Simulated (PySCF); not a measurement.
## How the method moves the adiabatic energies of losing or gaining an electron of malononitrile

Structure: `N#CCC#N` (C3H2N2).

All levels share the PBE0-D3(BJ)/ma-def2-SVP structures and the PBE0-D3(BJ)/ma-def2-SVP thermal terms; only the single-point energies (PySCF) change. Values are adiabatic energies of losing or gaining an electron (0 K, eV).

| level | ionisation energy to the radical cation | time |
| --- | --- | --- |
| PBE0-D3(BJ)/aug-cc-pVDZ | 12.03 | 50 s |
| PBE0-D3(BJ)/def2-SVP | 12.05 | 23 s |
| PBE0-D3(BJ)/def2-SV(P) | 12.08 | 23 s |
| PBE0-D3(BJ)/def2-TZVP | 12.08 | 64 s |
| PBE0-D3(BJ)/ma-def2-TZVP | 12.09 | – |
| PBE0-D3(BJ)/pcseg-2 | 12.10 | 68 s |
| PBE0-D3(BJ)/6-311++G(2d,2p) | 12.11 | 65 s |

Times are wall times for all single points of a level on 1 thread of Arm Neoverse V1, a shared host; the dash marks the run that also made the structures.

The spread: 0.08 eV, from 12.03 to 12.11.
